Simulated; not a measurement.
# CH₆OSi: a torsion, relaxed point by point, part 2 of 3

Wanted for CH₆OSi: a torsion, relaxed point by point.

Gaussian bases. The steps go on from the part before.

**13. Turn 60°, wB97M-V/def2-TZVPP**

Input file input.yaml:

```yaml
crystal:
  periodic: [false, false, false]
  atoms:
    - { symbol: C, position_ang: [1.65547328, 0.17204394, 0.27866224] }
    - { symbol: O, position_ang: [0.48189641, 0.33820672, -0.48367964] }
    - { symbol: Si, position_ang: [-0.98975206, -0.18860301, 0.01392611] }
    - { symbol: H, position_ang: [2.3839732, -0.40795487, -0.29396481] }
    - { symbol: H, position_ang: [2.0865871, 1.15089758, 0.50456075] }
    - { symbol: H, position_ang: [1.47368142, -0.34866588, 1.22697137] }
    - { symbol: H, position_ang: [-0.98588094, -1.66226109, 0.23540576] }
    - { symbol: H, position_ang: [-1.9465097, 0.16687196, -1.0587753] }
    - { symbol: H, position_ang: [-1.38822264, 0.45910184, 1.29552067] }
basis:
  gaussian: { orbitals: def2-TZVPP }
hamiltonian:
  xc: { name: wB97M-V }
```

Run with:

```
$ dft run input.yaml --threads 4 --pin off --max-ram 10240MiB --backend cpu --events-out ev --progress --plain --runs-dir out
```

The log of the run (excerpt; [...] marks lines left out):

```text
Warning: RAYON_NUM_THREADS=4 ignored (pool sized by the plan → 4); use --threads N
[...]
Functional definition: wB97M-V
[...]
  gx(w, u) = 1 - cx + cx01*u + cx10*w
  gss(w, u) = css00 + css04*u^4 + css10*w + css20*w^2 + css43*w^4*u^3
  gos(w, u) = cos00 + cos10*w + (cos20 + cos21*u)*w^2 + (cos60 + cos61*u)*w^6
[...]
      + integral(e_c_pw_mod_opposite_spin*gos(b97_w_opposite, b97_u_opposite)) + vv10(b, c)
976 factors; their error is unknown
244 factors; integrals over basis functions are off by at most 1.3e-5 eV
[...]
mean field -11059.43177556 eV, -406.4266213997 hartree, gradient 6.1e-5 eV, S^2 0.000000; 0 other end points of the search recorded, 0 dependent functions left out
reference -11059.43182472 eV, -406.4266232062 hartree; 17, 17 occupied and 171, 171 virtual orbitals, 976 factors
Total energy: -11059.43182472 eV, -406.4266232062 hartree
```

Run time: 3.1 s. Hardware: 4 threads of Intel Xeon Platinum 8488C (Sapphire Rapids), shared host; peak memory 0.49 GiB.

**14. Turn 80°, wB97M-V/def2-TZVPP**

Input file input.yaml:

```yaml
crystal:
  periodic: [false, false, false]
  atoms:
    - { symbol: C, position_ang: [1.65657095, 0.16543679, 0.27569495] }
    - { symbol: O, position_ang: [0.47377501, 0.3855072, -0.45713905] }
    - { symbol: Si, position_ang: [-0.99330206, -0.16945975, 0.02403907] }
    - { symbol: H, position_ang: [2.47060307, -0.03999115, -0.4228899] }
    - { symbol: H, position_ang: [1.91154543, 1.05099778, 0.86572785] }
    - { symbol: H, position_ang: [1.57105988, -0.69129274, 0.95589051] }
    - { symbol: H, position_ang: [-0.92857918, -1.63128965, 0.30670031] }
    - { symbol: H, position_ang: [-1.93254617, 0.10574686, -1.08713233] }
    - { symbol: H, position_ang: [-1.46060659, 0.51269463, 1.2638309] }
basis:
  gaussian: { orbitals: def2-TZVPP }
hamiltonian:
  xc: { name: wB97M-V }
```

Run with:

```
$ dft run input.yaml --threads 4 --pin off --max-ram 10240MiB --backend cpu --events-out ev --progress --plain --runs-dir out
```

The log of the run (excerpt; [...] marks lines left out):

```text
Warning: RAYON_NUM_THREADS=4 ignored (pool sized by the plan → 4); use --threads N
[...]
[... 1 set-up line as earlier in the session ...]
[...]
  gx(w, u) = 1 - cx + cx01*u + cx10*w
  gss(w, u) = css00 + css04*u^4 + css10*w + css20*w^2 + css43*w^4*u^3
  gos(w, u) = cos00 + cos10*w + (cos20 + cos21*u)*w^2 + (cos60 + cos61*u)*w^6
[...]
      + integral(e_c_pw_mod_opposite_spin*gos(b97_w_opposite, b97_u_opposite)) + vv10(b, c)
976 factors; their error is unknown
244 factors; integrals over basis functions are off by at most 1.3e-5 eV
[...]
mean field -11059.44057645 eV, -406.4269448266 hartree, gradient 5.9e-5 eV, S^2 0.000000; 0 other end points of the search recorded, 0 dependent functions left out
reference -11059.44062539 eV, -406.4269466248 hartree; 17, 17 occupied and 171, 171 virtual orbitals, 976 factors
Total energy: -11059.44062539 eV, -406.4269466248 hartree
```

Run time: 2.5 s. Hardware: 4 threads of Intel Xeon Platinum 8488C (Sapphire Rapids), shared host; peak memory 0.49 GiB.

**15. Turn 100°, wB97M-V/def2-TZVPP**

Input file input.yaml:

```yaml
crystal:
  periodic: [false, false, false]
  atoms:
    - { symbol: C, position_ang: [1.65238547, 0.17033516, 0.27967617] }
    - { symbol: O, position_ang: [0.47803764, 0.37066048, -0.47143283] }
    - { symbol: Si, position_ang: [-0.98994868, -0.17580902, 0.01971778] }
    - { symbol: H, position_ang: [2.51093085, 0.30248009, -0.38114597] }
    - { symbol: H, position_ang: [1.72462666, 0.89343303, 1.0993389] }
    - { symbol: H, position_ang: [1.69937696, -0.84109439, 0.70224359] }
    - { symbol: H, position_ang: [-0.93738004, -1.64162366, 0.28408779] }
    - { symbol: H, position_ang: [-1.93844653, 0.12184969, -1.0775088] }
    - { symbol: H, position_ang: [-1.43122839, 0.49875597, 1.27320868] }
basis:
  gaussian: { orbitals: def2-TZVPP }
hamiltonian:
  xc: { name: wB97M-V }
```

Run with:

```
$ dft run input.yaml --threads 4 --pin off --max-ram 10240MiB --backend cpu --events-out ev --progress --plain --runs-dir out
```

The log of the run (excerpt; [...] marks lines left out):

```text
Warning: RAYON_NUM_THREADS=4 ignored (pool sized by the plan → 4); use --threads N
[...]
[... 1 set-up line as earlier in the session ...]
[...]
  gx(w, u) = 1 - cx + cx01*u + cx10*w
  gss(w, u) = css00 + css04*u^4 + css10*w + css20*w^2 + css43*w^4*u^3
  gos(w, u) = cos00 + cos10*w + (cos20 + cos21*u)*w^2 + (cos60 + cos61*u)*w^6
[...]
      + integral(e_c_pw_mod_opposite_spin*gos(b97_w_opposite, b97_u_opposite)) + vv10(b, c)
976 factors; their error is unknown
244 factors; integrals over basis functions are off by at most 1.3e-5 eV
[...]
mean field -11059.45327648 eV, -406.4274115440 hartree, gradient 6.3e-5 eV, S^2 0.000000; 0 other end points of the search recorded, 0 dependent functions left out
reference -11059.45332549 eV, -406.4274133452 hartree; 17, 17 occupied and 171, 171 virtual orbitals, 976 factors
Total energy: -11059.45332549 eV, -406.4274133452 hartree
```

It took 2.7 s on 4 threads of Intel Xeon Platinum 8488C (Sapphire Rapids), shared host; peak memory 0.49 GiB.

**16. Turn 0°, PBE-D4/def2-TZVPP**

Input file input.yaml:

```yaml
crystal:
  periodic: [false, false, false]
  atoms:
    - { symbol: C, position_ang: [1.65297306, 0.16291071, 0.27371904] }
    - { symbol: O, position_ang: [0.48431339, 0.33922607, -0.49197254] }
    - { symbol: Si, position_ang: [-0.98628085, -0.18739957, 0.01419977] }
    - { symbol: H, position_ang: [1.8636767, -0.8990434, 0.44722552] }
    - { symbol: H, position_ang: [2.49058819, 0.59592161, -0.27544003] }
    - { symbol: H, position_ang: [1.57730559, 0.66641584, 1.2448038] }
    - { symbol: H, position_ang: [-0.979278, -1.66290066, 0.22413411] }
    - { symbol: H, position_ang: [-1.95171424, 0.17684227, -1.04746619] }
    - { symbol: H, position_ang: [-1.36665384, 0.45628713, 1.30346652] }
basis:
  gaussian: { orbitals: def2-TZVPP }
hamiltonian:
  xc: pbe
  dispersion: d4
```

Run with:

```
$ dft run input.yaml --threads 4 --pin off --max-ram 10240MiB --backend cpu --events-out ev --progress --plain --runs-dir out
```

The log of the run (excerpt; [...] marks lines left out):

```text
Warning: RAYON_NUM_THREADS=4 ignored (pool sized by the plan → 4); use --threads N
[...]
Functional definition: PBE
[...]
973 factors; their error is unknown
[...]
mean field -11053.47715920 eV, -406.2077932848 hartree, gradient 1.2e-5 eV, S^2 0.000000; 0 other end points of the search recorded, 0 dependent functions left out
reference -11053.47720079 eV, -406.2077948132 hartree; 17, 17 occupied and 171, 171 virtual orbitals, 973 factors
Total energy: -11053.60784004 eV, -406.2125957169 hartree
```

Wall time 0.98 s (4 threads of Intel Xeon Platinum 8488C (Sapphire Rapids), shared host); peak memory 0.2 GiB.

**17. Turn 20°, PBE-D4/def2-TZVPP**

Input file input.yaml:

```yaml
crystal:
  periodic: [false, false, false]
  atoms:
    - { symbol: C, position_ang: [1.6524828, 0.17286537, 0.27975311] }
    - { symbol: O, position_ang: [0.49011449, 0.30366997, -0.50452244] }
    - { symbol: Si, position_ang: [-0.98517659, -0.20264858, 0.00717059] }
    - { symbol: H, position_ang: [2.05987631, -0.84185442, 0.21278889] }
    - { symbol: H, position_ang: [2.40236906, 0.87061105, -0.0975412] }
    - { symbol: H, position_ang: [1.46425099, 0.406943, 1.33475156] }
    - { symbol: H, position_ang: [-1.0250428, -1.68254107, 0.17848115] }
    - { symbol: H, position_ang: [-1.95602689, 0.21383454, -1.03021371] }
    - { symbol: H, position_ang: [-1.32135986, 0.41816193, 1.31973897] }
basis:
  gaussian: { orbitals: def2-TZVPP }
hamiltonian:
  xc: pbe
  dispersion: d4
```

Run with:

```
$ dft run input.yaml --threads 4 --pin off --max-ram 10240MiB --backend cpu --events-out ev --progress --plain --runs-dir out
```

The log of the run (excerpt; [...] marks lines left out):

```text
Warning: RAYON_NUM_THREADS=4 ignored (pool sized by the plan → 4); use --threads N
[...]
[... 1 set-up line as earlier in the session ...]
[...]
973 factors; their error is unknown
[...]
mean field -11053.47180026 eV, -406.2075963471 hartree, gradient 6.7e-5 eV, S^2 0.000000; 0 other end points of the search recorded, 0 dependent functions left out
reference -11053.47184207 eV, -406.2075978839 hartree; 17, 17 occupied and 171, 171 virtual orbitals, 973 factors
Total energy: -11053.60237633 eV, -406.2123949292 hartree
```

It took 0.97 s on 4 threads of Intel Xeon Platinum 8488C (Sapphire Rapids), shared host; peak memory 0.2 GiB.

**18. Turn 40°, PBE-D4/def2-TZVPP**

Input file input.yaml:

```yaml
crystal:
  periodic: [false, false, false]
  atoms:
    - { symbol: C, position_ang: [1.65403611, 0.17949873, 0.28320143] }
    - { symbol: O, position_ang: [0.49228639, 0.28431244, -0.50645582] }
    - { symbol: Si, position_ang: [-0.98634561, -0.21007385, 0.00436915] }
    - { symbol: H, position_ang: [2.24664839, -0.68755482, -0.02441447] }
    - { symbol: H, position_ang: [2.25838922, 1.07821038, 0.14043093] }
    - { symbol: H, position_ang: [1.42657933, 0.08705814, 1.35231266] }
    - { symbol: H, position_ang: [-1.04934421, -1.69098268, 0.15836629] }
    - { symbol: H, position_ang: [-1.95597155, 0.23101271, -1.02416959] }
    - { symbol: H, position_ang: [-1.30971845, 0.39829791, 1.32586073] }
basis:
  gaussian: { orbitals: def2-TZVPP }
hamiltonian:
  xc: pbe
  dispersion: d4
```

Run with:

```
$ dft run input.yaml --threads 4 --pin off --max-ram 10240MiB --backend cpu --events-out ev --progress --plain --runs-dir out
```

The log of the run (excerpt; [...] marks lines left out):

```text
Warning: RAYON_NUM_THREADS=4 ignored (pool sized by the plan → 4); use --threads N
[...]
[... 1 set-up line as earlier in the session ...]
[...]
973 factors; their error is unknown
[...]
mean field -11053.45856313 eV, -406.2071098915 hartree, gradient 7.1e-5 eV, S^2 0.000000; 0 other end points of the search recorded, 0 dependent functions left out
reference -11053.45860480 eV, -406.2071114230 hartree; 17, 17 occupied and 171, 171 virtual orbitals, 973 factors
Total energy: -11053.58897327 eV, -406.2119023761 hartree
```

Run time: 0.94 s. Hardware: 4 threads of Intel Xeon Platinum 8488C (Sapphire Rapids), shared host; peak memory 0.2 GiB.

**19. Turn 60°, PBE-D4/def2-TZVPP**

Input file input.yaml:

```yaml
crystal:
  periodic: [false, false, false]
  atoms:
    - { symbol: C, position_ang: [1.65547328, 0.17204394, 0.27866224] }
    - { symbol: O, position_ang: [0.48189641, 0.33820672, -0.48367964] }
    - { symbol: Si, position_ang: [-0.98975206, -0.18860301, 0.01392611] }
    - { symbol: H, position_ang: [2.3839732, -0.40795487, -0.29396481] }
    - { symbol: H, position_ang: [2.0865871, 1.15089758, 0.50456075] }
    - { symbol: H, position_ang: [1.47368142, -0.34866588, 1.22697137] }
    - { symbol: H, position_ang: [-0.98588094, -1.66226109, 0.23540576] }
    - { symbol: H, position_ang: [-1.9465097, 0.16687196, -1.0587753] }
    - { symbol: H, position_ang: [-1.38822264, 0.45910184, 1.29552067] }
basis:
  gaussian: { orbitals: def2-TZVPP }
hamiltonian:
  xc: pbe
  dispersion: d4
```

Run with:

```
$ dft run input.yaml --threads 4 --pin off --max-ram 10240MiB --backend cpu --events-out ev --progress --plain --runs-dir out
```

The log of the run (excerpt; [...] marks lines left out):

```text
Warning: RAYON_NUM_THREADS=4 ignored (pool sized by the plan → 4); use --threads N
[...]
[... 1 set-up line as earlier in the session ...]
[...]
973 factors; their error is unknown
[...]
mean field -11053.44968388 eV, -406.2067835854 hartree, gradient 3.6e-5 eV, S^2 0.000000; 0 other end points of the search recorded, 0 dependent functions left out
reference -11053.44972523 eV, -406.2067851047 hartree; 17, 17 occupied and 171, 171 virtual orbitals, 973 factors
Total energy: -11053.58010196 eV, -406.2115763612 hartree
```

Wall time 0.77 s (4 threads of Intel Xeon Platinum 8488C (Sapphire Rapids), shared host); peak memory 0.2 GiB.

**20. Turn 80°, PBE-D4/def2-TZVPP**

Input file input.yaml:

```yaml
crystal:
  periodic: [false, false, false]
  atoms:
    - { symbol: C, position_ang: [1.65657095, 0.16543679, 0.27569495] }
    - { symbol: O, position_ang: [0.47377501, 0.3855072, -0.45713905] }
    - { symbol: Si, position_ang: [-0.99330206, -0.16945975, 0.02403907] }
    - { symbol: H, position_ang: [2.47060307, -0.03999115, -0.4228899] }
    - { symbol: H, position_ang: [1.91154543, 1.05099778, 0.86572785] }
    - { symbol: H, position_ang: [1.57105988, -0.69129274, 0.95589051] }
    - { symbol: H, position_ang: [-0.92857918, -1.63128965, 0.30670031] }
    - { symbol: H, position_ang: [-1.93254617, 0.10574686, -1.08713233] }
    - { symbol: H, position_ang: [-1.46060659, 0.51269463, 1.2638309] }
basis:
  gaussian: { orbitals: def2-TZVPP }
hamiltonian:
  xc: pbe
  dispersion: d4
```

Run with:

```
$ dft run input.yaml --threads 4 --pin off --max-ram 10240MiB --backend cpu --events-out ev --progress --plain --runs-dir out
```

The log of the run (excerpt; [...] marks lines left out):

```text
Warning: RAYON_NUM_THREADS=4 ignored (pool sized by the plan → 4); use --threads N
[...]
[... 1 set-up line as earlier in the session ...]
[...]
973 factors; their error is unknown
[...]
mean field -11053.45901104 eV, -406.2071263522 hartree, gradient 7.0e-5 eV, S^2 0.000000; 0 other end points of the search recorded, 0 dependent functions left out
reference -11053.45905271 eV, -406.2071278834 hartree; 17, 17 occupied and 171, 171 virtual orbitals, 973 factors
Total energy: -11053.58946005 eV, -406.2119202648 hartree
```

Run time: 0.9 s. Hardware: 4 threads of Intel Xeon Platinum 8488C (Sapphire Rapids), shared host; peak memory 0.19 GiB.

**21. Turn 100°, PBE-D4/def2-TZVPP**

Input file input.yaml:

```yaml
crystal:
  periodic: [false, false, false]
  atoms:
    - { symbol: C, position_ang: [1.65238547, 0.17033516, 0.27967617] }
    - { symbol: O, position_ang: [0.47803764, 0.37066048, -0.47143283] }
    - { symbol: Si, position_ang: [-0.98994868, -0.17580902, 0.01971778] }
    - { symbol: H, position_ang: [2.51093085, 0.30248009, -0.38114597] }
    - { symbol: H, position_ang: [1.72462666, 0.89343303, 1.0993389] }
    - { symbol: H, position_ang: [1.69937696, -0.84109439, 0.70224359] }
    - { symbol: H, position_ang: [-0.93738004, -1.64162366, 0.28408779] }
    - { symbol: H, position_ang: [-1.93844653, 0.12184969, -1.0775088] }
    - { symbol: H, position_ang: [-1.43122839, 0.49875597, 1.27320868] }
basis:
  gaussian: { orbitals: def2-TZVPP }
hamiltonian:
  xc: pbe
  dispersion: d4
```

Run with:

```
$ dft run input.yaml --threads 4 --pin off --max-ram 10240MiB --backend cpu --events-out ev --progress --plain --runs-dir out
```

The log of the run (excerpt; [...] marks lines left out):

```text
Warning: RAYON_NUM_THREADS=4 ignored (pool sized by the plan → 4); use --threads N
[...]
[... 1 set-up line as earlier in the session ...]
[...]
973 factors; their error is unknown
[...]
mean field -11053.47214869 eV, -406.2076091517 hartree, gradient 6.4e-5 eV, S^2 0.000000; 0 other end points of the search recorded, 0 dependent functions left out
reference -11053.47219048 eV, -406.2076106876 hartree; 17, 17 occupied and 171, 171 virtual orbitals, 973 factors
Total energy: -11053.60275297 eV, -406.2124087708 hartree
```

Wall time 0.78 s (4 threads of Intel Xeon Platinum 8488C (Sapphire Rapids), shared host); peak memory 0.19 GiB.

**22. Turn 0°, B2PLYP/def2-TZVPP**

Input file input.yaml:

```yaml
crystal:
  periodic: [false, false, false]
  atoms:
    - { symbol: C, position_ang: [1.65297306, 0.16291071, 0.27371904] }
    - { symbol: O, position_ang: [0.48431339, 0.33922607, -0.49197254] }
    - { symbol: Si, position_ang: [-0.98628085, -0.18739957, 0.01419977] }
    - { symbol: H, position_ang: [1.8636767, -0.8990434, 0.44722552] }
    - { symbol: H, position_ang: [2.49058819, 0.59592161, -0.27544003] }
    - { symbol: H, position_ang: [1.57730559, 0.66641584, 1.2448038] }
    - { symbol: H, position_ang: [-0.979278, -1.66290066, 0.22413411] }
    - { symbol: H, position_ang: [-1.95171424, 0.17684227, -1.04746619] }
    - { symbol: H, position_ang: [-1.36665384, 0.45628713, 1.30346652] }
basis:
  gaussian: { orbitals: def2-TZVPP }
hamiltonian:
  xc: { name: B2PLYP }
```

Run with:

```
$ dft run input.yaml --threads 4 --pin off --max-ram 10240MiB --backend cpu --events-out ev --progress --plain --runs-dir out
```

The log of the run (excerpt; [...] marks lines left out):

```text
Warning: RAYON_NUM_THREADS=4 ignored (pool sized by the plan → 4); use --threads N
[...]
Functional definition: B2PLYP
[...]
1086 factors; integrals over basis functions are off by at most 1.0e-3 eV
[...]
mean field -11051.08467882 eV, -406.1198712524 hartree, gradient 7.0e-6 eV, S^2 0.000000; 0 other end points of the search recorded, 0 dependent functions left out
7 core orbitals not correlated: weight in the atoms' cores, before any rotation towards them, 1.000 or more for the frozen orbitals, at most 0.000 for the correlated occupied ones
reference -11051.08484225 eV, -406.1198772584 hartree; 10, 10 occupied and 171, 171 virtual orbitals, 1086 factors
second order -17.86137310 eV of doubles, -0.00000000 eV of singles
Total energy: -11055.90741299 eV, -406.2971034641 hartree
```

Wall time 2 s (4 threads of Intel Xeon Platinum 8488C (Sapphire Rapids), shared host); peak memory 0.36 GiB.

**23. Turn 20°, B2PLYP/def2-TZVPP**

Input file input.yaml:

```yaml
crystal:
  periodic: [false, false, false]
  atoms:
    - { symbol: C, position_ang: [1.6524828, 0.17286537, 0.27975311] }
    - { symbol: O, position_ang: [0.49011449, 0.30366997, -0.50452244] }
    - { symbol: Si, position_ang: [-0.98517659, -0.20264858, 0.00717059] }
    - { symbol: H, position_ang: [2.05987631, -0.84185442, 0.21278889] }
    - { symbol: H, position_ang: [2.40236906, 0.87061105, -0.0975412] }
    - { symbol: H, position_ang: [1.46425099, 0.406943, 1.33475156] }
    - { symbol: H, position_ang: [-1.0250428, -1.68254107, 0.17848115] }
    - { symbol: H, position_ang: [-1.95602689, 0.21383454, -1.03021371] }
    - { symbol: H, position_ang: [-1.32135986, 0.41816193, 1.31973897] }
basis:
  gaussian: { orbitals: def2-TZVPP }
hamiltonian:
  xc: { name: B2PLYP }
```

Run with:

```
$ dft run input.yaml --threads 4 --pin off --max-ram 10240MiB --backend cpu --events-out ev --progress --plain --runs-dir out
```

The log of the run (excerpt; [...] marks lines left out):

```text
Warning: RAYON_NUM_THREADS=4 ignored (pool sized by the plan → 4); use --threads N
[...]
[... 1 set-up line as earlier in the session ...]
[...]
1086 factors; integrals over basis functions are off by at most 1.1e-3 eV
[...]
mean field -11051.07977655 eV, -406.1196910974 hartree, gradient 7.1e-6 eV, S^2 0.000000; 0 other end points of the search recorded, 0 dependent functions left out
7 core orbitals not correlated: weight in the atoms' cores, before any rotation towards them, 1.000 or more for the frozen orbitals, at most 0.000 for the correlated occupied ones
reference -11051.07994076 eV, -406.1196971320 hartree; 10, 10 occupied and 171, 171 virtual orbitals, 1086 factors
second order -17.86006925 eV of doubles, -0.00000000 eV of singles
Total energy: -11055.90215946 eV, -406.2969104006 hartree
```

Run time: 2.3 s. Hardware: 4 threads of Intel Xeon Platinum 8488C (Sapphire Rapids), shared host; peak memory 0.35 GiB.

**24. Turn 40°, B2PLYP/def2-TZVPP**

Input file input.yaml:

```yaml
crystal:
  periodic: [false, false, false]
  atoms:
    - { symbol: C, position_ang: [1.65403611, 0.17949873, 0.28320143] }
    - { symbol: O, position_ang: [0.49228639, 0.28431244, -0.50645582] }
    - { symbol: Si, position_ang: [-0.98634561, -0.21007385, 0.00436915] }
    - { symbol: H, position_ang: [2.24664839, -0.68755482, -0.02441447] }
    - { symbol: H, position_ang: [2.25838922, 1.07821038, 0.14043093] }
    - { symbol: H, position_ang: [1.42657933, 0.08705814, 1.35231266] }
    - { symbol: H, position_ang: [-1.04934421, -1.69098268, 0.15836629] }
    - { symbol: H, position_ang: [-1.95597155, 0.23101271, -1.02416959] }
    - { symbol: H, position_ang: [-1.30971845, 0.39829791, 1.32586073] }
basis:
  gaussian: { orbitals: def2-TZVPP }
hamiltonian:
  xc: { name: B2PLYP }
```

Run with:

```
$ dft run input.yaml --threads 4 --pin off --max-ram 10240MiB --backend cpu --events-out ev --progress --plain --runs-dir out
```

The log of the run (excerpt; [...] marks lines left out):

```text
Warning: RAYON_NUM_THREADS=4 ignored (pool sized by the plan → 4); use --threads N
[...]
[... 1 set-up line as earlier in the session ...]
[...]
1086 factors; integrals over basis functions are off by at most 9.8e-4 eV
[...]
mean field -11051.06834098 eV, -406.1192708477 hartree, gradient 7.6e-6 eV, S^2 0.000000; 0 other end points of the search recorded, 0 dependent functions left out
7 core orbitals not correlated: weight in the atoms' cores, before any rotation towards them, 1.000 or more for the frozen orbitals, at most 0.000 for the correlated occupied ones
reference -11051.06850482 eV, -406.1192768687 hartree; 10, 10 occupied and 171, 171 virtual orbitals, 1086 factors
second order -17.85582176 eV of doubles, -0.00000000 eV of singles
Total energy: -11055.88957669 eV, -406.2964479923 hartree
```

Wall time 1.8 s (4 threads of Intel Xeon Platinum 8488C (Sapphire Rapids), shared host); peak memory 0.35 GiB.

(Continued in part 3 of 3.)
